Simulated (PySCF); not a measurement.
PySCF input:

```python
from pyscf import gto, scf, dft

mol = gto.M(
    atom='''
    O    -0.00000000   -0.00000000   -0.71416636
    F     0.00000000    0.00000000    0.63481454
    ''',
    basis='def2-tzvpd',
    charge=0,
    spin=1,
    symmetry='C2v',
    verbose=4,
)

mf = dft.UKS(mol, xc='bp86').density_fit(auxbasis='def2-universal-jkfit')
mf.grids.level = 3
mf.conv_tol = 1e-9
mf.max_cycle = 100
mf.max_memory = 1500
mf.kernel()
if not mf.converged:
    mf = mf.newton()
    mf.kernel(mf.make_rdm1())
mf.analyze()
```

Q: Predict the final energy.

A: -174.96255 Eh (BP86/def2-TZVPD).
